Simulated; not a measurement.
Results of HSE06 (PAW) for CdGa2Te4 (I-4, No. 82).

Numerical settings: plane-wave cutoff 460 eV, 6×6×6 k mesh, Fermi–Dirac smearing 0.01 eV, scalar-relativistic PAW data made under PBE.

Cell (measured lattice):

```cif
data_CdGa2Te4
_chemical_formula_sum 'Cd1 Ga2 Te4'
_space_group_name_H-M_alt 'P 1'
_space_group_IT_number 1
_cell_length_a 7.30968
_cell_length_b 7.30968
_cell_length_c 7.30968
_cell_angle_alpha 130.738
_cell_angle_beta 130.738
_cell_angle_gamma 72.230
loop_
_space_group_symop_operation_xyz
  'x, y, z'
loop_
_atom_site_label
_atom_site_type_symbol
_atom_site_fract_x
_atom_site_fract_y
_atom_site_fract_z
_atom_site_occupancy
Cd1 Cd 0.00000 0.00000 0.00000 1
Ga1 Ga 0.75000 0.25000 0.50000 1
Ga2 Ga 0.50000 0.50000 0.00000 1
Te1 Te 0.39500 0.40500 0.53000 1
Te2 Te 0.59500 0.12500 0.99000 1
Te3 Te 0.87500 0.86500 0.47000 1
Te4 Te 0.13500 0.60500 0.01000 1
```

Q: Give the computed band gap.

A: 
* **band gap**: 2.19 eV (on the SCF k mesh)

Note: cell and atoms aren't relaxed at this level (largest force component 0.37 eV/Å, pressure 3.1 GPa).

Spin–orbit coupling is not included; with these elements it can move the gap by several tenths of an eV or more.

Computed values are for the static lattice.

The program is a first-principles code.
